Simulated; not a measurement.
A calculation on hematite (α-Fe2O3) returned equilibrium volume per atom 10.04 Å³/atom, magnetic moment 3.32 μB.

For reference: equilibrium volume per atom 10.06 Å³/atom (measured, 300 K, copied from a table, unchecked, not corrected to a static lattice; as tabulated in BurnMan's mineral tables).

Which level of theory produced these numbers?
A) PBE
B) PBE+U
C) r²SCAN
D) LDA

A, PBE

The others give: r²SCAN 9.96 Å³/atom, 3.70 μB; LDA 8.20 Å³/atom, 1.07 μB (this run ended in a low-spin metallic state, the others are high-spin); PBE+U (U = 5.3 eV on Fe) 10.62 Å³/atom, 3.87 μB.

Unless a cell is named, each level is at its own relaxed cell (LDA 8.20, PBE 10.04, PBE+U 10.62, r²SCAN 9.96 Å³/atom).

Spin-polarised runs: r²SCAN (opposed moments), LDA (opposed moments), PBE+U (opposed moments), PBE (opposed moments).

Caveats: results with U depend on the projectors and the PAW data (PBE+U). The program's density-functional and Hartree–Fock values are scalar-relativistic unless marked +SOC, with PAW data made under PBE.
